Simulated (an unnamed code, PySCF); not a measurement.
System: arsenic atom, As, charge 0, multiplicity 4.

Quantity: ionisation energy (to the triplet state of charge +1; each state is the SCF solution reached for its spin), in eV. Correlated levels leave the core frozen unless marked. Open shells are spin-unrestricted. Spin-orbit coupling is left out. Frozen are the shells of the preceding noble gas and the d and f shells that filled before the atom's block. No relativistic terms. Basis-set limits of correlation are two-point, X^-3; Hartree-Fock from the larger set.

| level | program | ionisation energy (eV) | minus last row |
|---|---|---|---|
| HF/aug-cc-pVDZ | unnamed code | 9.47 | -0.50 |
| PBE/def2-TZVPD | unnamed code | 9.90 | -0.07 |
| CAM-B3LYP/def2-TZVPD | unnamed code | 9.87 | -0.10 |
| MP2/CBS(aug-cc-pVTZ,aug-cc-pVQZ) | unnamed code | 9.98 | 0.01 |
| RI-MP2/aug-cc-pVQZ | unnamed code | 9.96 | -0.01 |
| CCSD(T)/def2-TZVPPD | unnamed code | 9.92 | -0.05 |
| CCSD(T)/CBS(aug-cc-pVTZ,aug-cc-pVQZ) | unnamed code | 9.97 | 0.00 |

For comparison, minus the highest occupied orbital energy (PySCF): 6.01 eV at TPSS/def2-TZVPD, 6.11 eV at M06-L/def2-TZVPD, 7.53 eV at MN15/def2-TZVPD.

The unnamed code is a quantum-chemistry and plane-wave program.
